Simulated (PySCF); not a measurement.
PySCF input (M06-2X/def2-TZVPD):

```python
from pyscf import gto, scf, dft

mol = gto.M(
    atom='''
    Ga    0.00000000    0.00000000    0.00000000
    ''',
    basis='def2-tzvpd',
    charge=-1,
    spin=2,
    symmetry='D2h',
    verbose=4,
)

mf = dft.UKS(mol, xc='m062x').density_fit(auxbasis='def2-universal-jkfit')
mf.grids.level = 4
mf.conv_tol = 1e-9
mf.max_cycle = 100
mf.max_memory = 1500
mf.kernel()
if not mf.converged:
    mf = mf.newton()
    mf.kernel(mf.make_rdm1())
mf.analyze()
```

End of the output:

```
Extra cycle  E= -1924.79858682373  delta_E= -7.73e-12  |g|= 3.77e-06  |ddm|= 7.63e-06
converged SCF energy = -1924.79858682373  <S^2> = 2.0078794  2S+1 = 3.0052483
**** SCF Summaries ****
Total Energy =                       -1924.798586823730147
Nuclear Repulsion Energy =               0.000000000000000
One-electron Energy =                -2691.812852796346306
Two-electron Energy =                  767.014265972616272
Two-electron Coulomb Energy =          842.231313665244670
DFT Exchange-Correlation Energy =      -75.217047692628384
HOMO-LUMO gap [eV] =                     1.856152314614425
Wave-function symmetry = B3g
alpha occupancy for each irrep:     Ag  B1g  B2g  B3g   Au  B1u  B2u  B3u
                                     6    1    1    1    0    3    3    2
beta  occupancy for each irrep:     Ag  B1g  B2g  B3g   Au  B1u  B2u  B3u
                                     6    1    1    1    0    2    2    2
**** MO energy ****
alpha MO #1 (Ag #1), energy= -374.506323956885 occ= 1
alpha MO #2 (Ag #2), energy= -46.3819536324813 occ= 1
alpha MO #3 (B3u #1), energy= -41.1361329800604 occ= 1
alpha MO #4 (B1u #1), energy= -41.1356085839718 occ= 1
alpha MO #5 (B2u #1), energy= -41.1356085839718 occ= 1
alpha MO #6 (Ag #3), energy= -5.50636088623738 occ= 1
alpha MO #7 (B3u #2), energy= -3.77950620224899 occ= 1
alpha MO #8 (B1u #2), energy= -3.77575029869368 occ= 1
alpha MO #9 (B2u #2), energy= -3.77575029869369 occ= 1
alpha MO #10 (Ag #4), energy= -0.7443339211507 occ= 1
alpha MO #11 (B1g #1), energy= -0.742264813546007 occ= 1
alpha MO #12 (B2g #1), energy= -0.742264813546012 occ= 1
alpha MO #13 (Ag #5), energy= -0.737453094138848 occ= 1
alpha MO #14 (B3g #1), energy= -0.737453093566021 occ= 1
alpha MO #15 (Ag #6), energy= -0.168503949771913 occ= 1
alpha MO #16 (B1u #3), energy= 0.0500668837139062 occ= 1
alpha MO #17 (B2u #3), energy= 0.0500668837139058 occ= 1
alpha MO #18 (B3u #3), energy= 0.158065280645971 occ= 0
alpha MO #19 (Ag #7), energy= 0.182942369933396 occ= 0
alpha MO #20 (Ag #8), energy= 0.236268509862578 occ= 0
alpha MO #21 (B1g #2), energy= 0.240979956293831 occ= 0
alpha MO #22 (B2g #2), energy= 0.240979956293829 occ= 0
alpha MO #23 (Ag #9), energy= 0.241456962576578 occ= 0
alpha MO #24 (B3g #2), energy= 0.24145696435621 occ= 0
alpha MO #25 (B1u #4), energy= 0.465230675263468 occ= 0
alpha MO #26 (B2u #4), energy= 0.465230675263462 occ= 0
alpha MO #27 (B1g #3), energy= 0.484862802274155 occ= 0
alpha MO #28 (B2g #3), energy= 0.484862802274156 occ= 0
alpha MO #29 (Ag #10), energy= 0.488135865456366 occ= 0
alpha MO #30 (B3u #4), energy= 0.489880293899307 occ= 0
alpha MO #31 (Ag #11), energy= 0.497498558456701 occ= 0
alpha MO #32 (B3g #3), energy= 0.497498558664476 occ= 0
alpha MO #33 (Ag #12), energy= 0.550403379548785 occ= 0
alpha MO #34 (Ag #13), energy= 1.08919247642451 occ= 0
alpha MO #35 (B3g #4), energy= 1.08919247641539 occ= 0
alpha MO #36 (Ag #14), energy= 1.10746895245015 occ= 0
alpha MO #37 (B1g #4), energy= 1.10844755277742 occ= 0
alpha MO #38 (B2g #4), energy= 1.10844755277741 occ= 0
alpha MO #39 (B1u #5), energy= 1.1358609258638 occ= 0
alpha MO #40 (B2u #5), energy= 1.13586092586381 occ= 0
alpha MO #41 (Au #1), energy= 1.14256455277345 occ= 0
alpha MO #42 (B3u #5), energy= 1.1425645530069 occ= 0
alpha MO #43 (B3u #6), energy= 1.14384885400586 occ= 0
alpha MO #44 (B1u #6), energy= 1.14582854714661 occ= 0
alpha MO #45 (B2u #6), energy= 1.14582854714661 occ= 0
alpha MO #46 (Ag #15), energy= 2.57401155525623 occ= 0
alpha MO #47 (Ag #16), energy= 2.58255501386226 occ= 0
alpha MO #48 (B3g #5), energy= 2.58255501408353 occ= 0
alpha MO #49 (B1g #5), energy= 2.60376978993866 occ= 0
alpha MO #50 (B2g #5), energy= 2.60376978993881 occ= 0
alpha MO #51 (B3u #7), energy= 3.49935625188514 occ= 0
alpha MO #52 (B1u #7), energy= 3.50438196330761 occ= 0
alpha MO #53 (B2u #7), energy= 3.50438196330757 occ= 0
alpha MO #54 (Ag #17), energy= 4.49972121711568 occ= 0
beta  MO #1 (Ag #1), energy= -374.504604257145 occ= 1
beta  MO #2 (Ag #2), energy= -46.381319083556 occ= 1
beta  MO #3 (B3u #1), energy= -41.1357829901574 occ= 1
beta  MO #4 (B1u #1), energy= -41.1336273137751 occ= 1
beta  MO #5 (B2u #1), energy= -41.1336273137751 occ= 1
beta  MO #6 (Ag #3), energy= -5.50453073897392 occ= 1
beta  MO #7 (B3u #2), energy= -3.77978267574255 occ= 1
beta  MO #8 (B1u #2), energy= -3.7722144304606 occ= 1
beta  MO #9 (B2u #2), energy= -3.77221443046061 occ= 1
beta  MO #10 (Ag #4), energy= -0.744062472534193 occ= 1
beta  MO #11 (B1g #1), energy= -0.741930341820475 occ= 1
beta  MO #12 (B2g #1), energy= -0.74193034182048 occ= 1
beta  MO #13 (Ag #5), energy= -0.735694906601585 occ= 1
beta  MO #14 (B3g #1), energy= -0.735694906601655 occ= 1
beta  MO #15 (Ag #6), energy= -0.0971967080578011 occ= 1
beta  MO #16 (Ag #7), energy= 0.118279223697257 occ= 0
beta  MO #17 (Ag #8), energy= 0.148260553726257 occ= 0
beta  MO #18 (B3g #2), energy= 0.148260553763436 occ= 0
beta  MO #19 (B3u #3), energy= 0.159754592193078 occ= 0
beta  MO #20 (B1g #2), energy= 0.171719584165722 occ= 0
beta  MO #21 (B2g #2), energy= 0.171719584165722 occ= 0
beta  MO #22 (B1u #3), energy= 0.175710698378351 occ= 0
beta  MO #23 (B2u #3), energy= 0.175710698378355 occ= 0
beta  MO #24 (Ag #9), energy= 0.192793197053908 occ= 0
beta  MO #25 (Ag #10), energy= 0.452802589444007 occ= 0
beta  MO #26 (B3g #3), energy= 0.45280258944531 occ= 0
beta  MO #27 (Ag #11), energy= 0.463190278609638 occ= 0
beta  MO #28 (B1g #3), energy= 0.465721972610163 occ= 0
beta  MO #29 (B2g #3), energy= 0.46572197261016 occ= 0
beta  MO #30 (B3u #4), energy= 0.476886474895597 occ= 0
beta  MO #31 (B1u #4), energy= 0.482760865327911 occ= 0
beta  MO #32 (B2u #4), energy= 0.482760865327899 occ= 0
beta  MO #33 (Ag #12), energy= 0.52502739358975 occ= 0
beta  MO #34 (Ag #13), energy= 1.09683515179971 occ= 0
beta  MO #35 (B3g #4), energy= 1.09683515179776 occ= 0
beta  MO #36 (B1g #4), energy= 1.10053969454273 occ= 0
beta  MO #37 (B2g #4), energy= 1.10053969454272 occ= 0
beta  MO #38 (Ag #14), energy= 1.10149291840554 occ= 0
beta  MO #39 (B3u #5), energy= 1.16527874070706 occ= 0
beta  MO #40 (B1u #5), energy= 1.1692485417835 occ= 0
beta  MO #41 (B2u #5), energy= 1.1692485417835 occ= 0
beta  MO #42 (Au #1), energy= 1.17555633614995 occ= 0
beta  MO #43 (B3u #6), energy= 1.17555633614872 occ= 0
beta  MO #44 (B1u #6), energy= 1.18402080724181 occ= 0
beta  MO #45 (B2u #6), energy= 1.18402080724181 occ= 0
beta  MO #46 (Ag #15), energy= 2.56443609615264 occ= 0
beta  MO #47 (B3g #5), energy= 2.56443609615541 occ= 0
beta  MO #48 (B1g #5), energy= 2.56817288836799 occ= 0
[...]
```
